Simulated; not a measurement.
The input, for the program:

```yaml
crystal:
  periodic: [false, false, false]
  atoms:
    - {symbol: Al, position_ang: [0.000000, 0.000000, 0.259056]}
    - {symbol: Al, position_ang: [0.000000, 0.000000, -2.101360]}
    - {symbol: H, position_ang: [0.000000, 0.000000, 1.842303]}
basis:
  gaussian: {orbitals: def2-SVP, fitting: {mean_field: def2-universal-jkfit}}
magnetization: {spin_polarized: false, initial_magnetization: 3}
correlation: {method: ccsdt_q, electrons: valence}
scf: {lower_state_search: full}
output: {forces: true}
```

```sh
$ dft run in.yaml --threads 1 --pin off --events-out ev --progress --plain --max-ram 2393MiB
```

(1) Roughly how long does this take on 1 thread of Arm Neoverse V1, shared host, and how much host memory?

```
274 factors; integrals over basis functions are off by at most 3.9e-1 eV
mean field evaluation 1: about -13174.1855 eV, gradient 6.4e0 eV
mean field evaluation 2: about -13174.8452 eV, gradient 2.6e0 eV
mean field evaluation 4: about -13175.0209 eV, gradient 7.5e-1 eV
mean field evaluation 8: about -13175.0701 eV, gradient 1.9e-5 eV
mean field evaluation 16: about -13174.1359 eV, gradient 3.6e0 eV
mean field evaluation 32: about -13135.0555 eV, gradient 1.3e2 eV
mean field evaluation 64: about -13175.0339 eV, gradient 7.3e-1 eV
mean field evaluation 96: about -13172.2242 eV, gradient 2.5e0 eV
mean field evaluation 128: about -13172.7638 eV, gradient 2.7e0 eV
mean field evaluation 160: about -13172.1217 eV, gradient 1.0e0 eV
mean field -13175.07006845 eV, -484.1748946322 hartree, gradient 1.5e-6 eV, S^2 3.750000; 10 other end points of the search recorded, 0 dependent functions left out
mean field evaluation 192: about -13174.8413 eV, gradient 2.7e0 eV
determinant -13175.07006845 eV, -484.1748946322 hartree, with singles and doubles -13178.03152325 eV, -484.2837260887 hartree
determinant -13173.01016233 eV, -484.0991944787 hartree, with singles and doubles -13175.71233027 eV, -484.1984973187 hartree
determinant -13172.12687045 eV, -484.0667341009 hartree, with singles and doubles -13175.39361509 eV, -484.1867847518 hartree
determinant -13171.68677710 eV, -484.0505609684 hartree, with singles and doubles -13174.74661275 eV, -484.1630078545 hartree
10 core orbitals not correlated: weight in the atoms' cores, before any rotation towards them, 1.000 or more for the frozen orbitals, at most 0.000 for the correlated occupied ones
reference -13175.07006845 eV, -484.1748946322 hartree; 5, 2 occupied and 26, 29 virtual orbitals, 274 factors
second order -2.27041821 eV of doubles, -0.02822901 eV of singles
cycle   1  -2.73519640 eV  change   -4.4e-1 eV  update   8.0e-2
cycle   2  -3.05999739 eV  change   -3.2e-1 eV  update   4.3e-2
cycle   3  -3.11128829 eV  change   -5.1e-2 eV  update   2.2e-2
cycle   4  -3.12752366 eV  change   -1.6e-2 eV  update   1.3e-2
cycle   5  -3.13455294 eV  change   -7.0e-3 eV  update   5.9e-3
cycle   6  -3.13282506 eV  change    1.7e-3 eV  update   3.0e-3
cycle   7  -3.13264002 eV  change    1.9e-4 eV  update   9.6e-4
cycle   8  -3.13340414 eV  change   -7.6e-4 eV  update   4.2e-4
cycle   9  -3.13342333 eV  change   -1.9e-5 eV  update   1.7e-4
cycle  10  -3.13326206 eV  change    1.6e-4 eV  update   9.1e-5
cycle  11  -3.13328444 eV  change   -2.2e-5 eV  update   4.1e-5
cycle  12  -3.13332359 eV  change   -3.9e-5 eV  update   2.1e-5
cycle  13  -3.13334982 eV  change   -2.6e-5 eV  update   8.1e-6
cycle  14  -3.13335152 eV  change   -1.7e-6 eV  update   3.5e-6
cycle  15  -3.13334885 eV  change    2.7e-6 eV  update   1.7e-6
cycle  16  -3.13334796 eV  change    8.9e-7 eV  update   7.9e-7
cycle  17  -3.13334759 eV  change    3.7e-7 eV  update   3.9e-7
perturbative correction -0.00819879 eV, -0.0003013000 hartree
the calculation of the forces begins
Total energy: -13178.21161483 eV, -484.2903443323 hartree
Atom 0 at     0.000000     0.000000     0.259056 Å, force     0.000000     0.000000     0.175381 eV/Å
Atom 1 at     0.000000     0.000000    -2.101360 Å, force    -0.000000    -0.000000    -0.140672 eV/Å
Atom 2 at     0.000000     0.000000     1.842303 Å, force     0.000000     0.000000    -0.034709 eV/Å
Dipole moment:    -0.000000     0.000000    -0.038837 e Å
```

Forces (eV/Å):
```
Al   0.000  0.000  0.175
Al   0.000  0.000 -0.141
H    0.000  0.000 -0.035
```

Results:

(1) 31 s wall and 0.43 GiB.
